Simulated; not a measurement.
1T (CdI2-type) PbI₂, treated with r²SCAN-D4 (PAW).

Rigid layers of the crystal as relaxed at this level are moved apart or together:

```csv
run,k mesh,layer repeat (Å),energy against free layers (meV/Å²),gap on the mesh (eV)
1,12×12×6,6.68,-6.40,2.426
2,12×12×6,6.83,-7.80,2.512
3,12×12×6,6.98,-8.49,2.595
4,12×12×6,7.18,-8.65,2.700
5,12×12×6,7.48,-8.00,2.811
6,12×12×4,7.98,-6.11,2.869
7,12×12×4,8.98,-3.10,2.936
8,12×12×4,10.98,-0.92,2.969
```

The lowest energy of these points lies at a layer repeat of 7.18 Å.

Spin–orbit coupling is not included.

The program is a first-principles code.
